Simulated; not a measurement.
Task: a ranking of conformers of C₅H₁₀O, SMILES CC(O)C1CC1, with the program through its Python package. Give the script and its output. Settings (for the species named): r2SCAN, cc-pVDZ basis, multiplicity 1.

`c5h10o_conformers.py`
```python
import dft
from rdkit import Chem
from rdkit.Chem import AllChem

rd = Chem.AddHs(Chem.MolFromSmiles('CC(O)C1CC1'))
ids = list(AllChem.EmbedMultipleConfs(rd, numConfs=20, randomSeed=232, pruneRmsThresh=0.4))
field = [energy for _, energy in AllChem.MMFFOptimizeMoleculeConfs(rd)]
distinct = {round(e, 2): i for i, e in zip(ids, field)}
chosen = sorted(distinct.items())[:4]
found = []
for force_field, index in chosen:
    system = dft.Crystal.molecule()
    for atom, xyz in zip(rd.GetAtoms(), rd.GetConformer(index).GetPositions()):
        system = system.atom(atom.GetSymbol(), xyz.round(5).tolist())
    calc = (
        system.calculation()
        .basis(gaussian='cc-pVDZ')
        .functional('r2scan')
        .accuracy('medium')
    )
    found.append(calc.run(threads=1, pin='off').report['free_energy_ev'])
print('conformer   MMFF (kcal/mol)   this level (kcal/mol)')
for (force_field, index), e in zip(chosen, found):
    print(f'{index:9d} {force_field - chosen[0][0]:17.2f} {23.060548 * (e - min(found)):17.3f}')
```

```console
$ python c5h10o_conformers.py
conformer   MMFF (kcal/mol)   this level (kcal/mol)
        3              0.00             0.000
        1              1.11             1.231
        6              1.50             1.459
        5              1.59             0.497
```

Reading the output:
- These settings explore the input space; basis and method may be short of convergence.
- The conformers keep their force-field geometries.
- Run time: 37 s on 1 thread of Arm Neoverse V2 (shared host), peak memory 0.33 GiB.
